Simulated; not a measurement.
Scan of CH2, triplet: map of symmetric stretch and bend. Scanned: C-H bond length and H-C-H angle.

Calculation: CCSD(T) on UHF/cc-pVDZ, frozen core.

Energy in eV above the lowest grid point; x is the C-H bond length (Å), y the H-C-H angle (°).

```
|63111235899|
|63111235799|
|63100124789|
|62000124679|
|62000023679|
|62000013679|
|63100123679|
|73100124679|
|95322235789|
|96433346899|
|99766678999|
|99998899999|
```
Scale: ten equal steps from 0.0 (start of '0') to 2.5 (end of '9'), in the order '0123456789'; the grid is unevenly spaced, with x = 0.92, 0.97, 1.03, 1.08, 1.13, 1.18, 1.23, 1.29, 1.36, 1.39, 1.46 (left to right) and y = 70.0, 77.7, 91.65, 97.5, 111.3, 119.0, 132.28, 138.55, 148.49, 157.64, 170.95, 180.0 (bottom to top).

Values above 2.5 eV are shown as the top step.

Task: Where are the minima of this surface on the grid?

Result: Points that lie below all their neighbours on the grid: x = 1.08, y = 132.28 (0.000 eV).
